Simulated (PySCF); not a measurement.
These are calculated values, ωB97X-D3(BJ)/def2-TZVP in PySCF (grid level 2) at geometries from PBE0-D3(BJ)/def2-SVP. Enthalpies at 298.15 K use unscaled PBE0-D3(BJ)/def2-SVP harmonic frequencies.

Problem. Rank by proton affinities (298 K, kJ/mol) at the best site tried, lowest first.
A. isobutyronitrile, `CC(C)C#N` (C4H7N)
B. tert-butylamine, `CC(C)(C)N` (C4H11N)
C. ethanamine, `CCN` (C2H7N)
D. 2-methyl-2-butene, `CC=C(C)C` (C5H10)
E. `BN` (BH4N)
F. sulfur dioxide, `O=S=O` (O2S)

Solution. F (649), E (764), A (816), D (840), C (923), B (946).

Sites or products: sulfur dioxide: `O=S=[OH+]`; `BN` (BH4N): `B[NH3+]`; tert-butylamine: `CC(C)(C)[NH3+]`; 2-methyl-2-butene: `CC[C+](C)C`; ethanamine: `CC[NH3+]`; isobutyronitrile: `CC(C)C#[NH+]`.

Others at the same level:
| molecule | proton affinities (298 K, kJ/mol) at the best site tried |
| --- | --- |
| hydrogen chloride, `Cl` (HCl) | 568 |
| 1,3-butadiyne, `C#CC#C` (C4H2) | 750 |

Notes. `BN` (BH4N): protonation of a hydridic H, with loss of H₂, was not considered.

Timing: 8 timed runs behind this (inputs of 2 to 16 atoms) took 4.3 s to 28 min of wall time each (median 2.1 min), on one thread of various AMD EPYC, Arm Neoverse and Intel Xeon processors. The hosts were shared with other jobs, which can slow a run.
